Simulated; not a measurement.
We consider Al2CdS4 (I-4, No. 82), described by LDA (PAW).

Settings: plane-wave cutoff 520 eV, 10×10×10 k mesh, Fermi–Dirac smearing 0.01 eV, scalar-relativistic PAW data made under PBE.

Cell (relaxed at this level):

```yaml
crystal:
  lattice:
    - [-2.71922, 2.71922, 5.04353]
    - [2.71922, -2.71922, 5.04353]
    - [2.71922, 2.71922, -5.04353]
  atoms:
    - { symbol: Al, position: [0.50000, 0.50000, 0.00000] }
    - { symbol: Al, position: [0.25000, 0.75000, 0.50000] }
    - { symbol: Cd, position: [0.00000, 0.00000, 0.00000] }
    - { symbol: S, position: [0.40751, 0.86873, 0.00215] }
    - { symbol: S, position: [0.86658, 0.40536, 0.99785] }
    - { symbol: S, position: [0.13127, 0.13342, 0.53878] }
    - { symbol: S, position: [0.59464, 0.59249, 0.46122] }
```

What does this level give for the bulk modulus, band gap, smallest direct gap on the k points sampled and pressure derivative B′ of the bulk modulus?


- bulk modulus = 44.5 GPa
- band gap = 2.88 eV
- smallest direct gap on the k points sampled = 2.89 eV
- pressure derivative B′ of the bulk modulus = 4.3

Note: the volume lies 6 % below that of the published cell; the bulk modulus comes from volumes at which shape and atoms were relaxed.

Spin–orbit coupling is not included.

Computed values are for the static lattice.
